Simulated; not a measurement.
in.yaml

```yaml
crystal:
  periodic: [false, false, false]
  atoms:
    - {symbol: Si, position_ang: [0.000000, 0.000000, 0.000000]}
    - {symbol: Al, position_ang: [0.000000, 0.000000, 2.397686]}
basis:
  gaussian: {orbitals: "6-31++G**"}
magnetization: {spin_polarized: false, initial_magnetization: 3}
correlation: {method: mp2, frozen_orbitals: {Si: 0}}
```

```sh
$ dft run in.yaml --threads 1 --pin off --events-out ev --progress --plain --max-ram 2393MiB
```

Q: One thing in this input was set wrong on purpose, beside settings that are merely unusual. What is the gravest fault, and what does the program do?

A: Wrong frozen-orbital counts. How the run ends: refused.
```
Error: "frozen_orbitals" has no count for Al
```

The MP2/6-31++G** run behind this (2 atoms in its input) lasted 0.15 s of wall time on one thread of AMD EPYC 7B13. The host was shared, and the program was a development build.
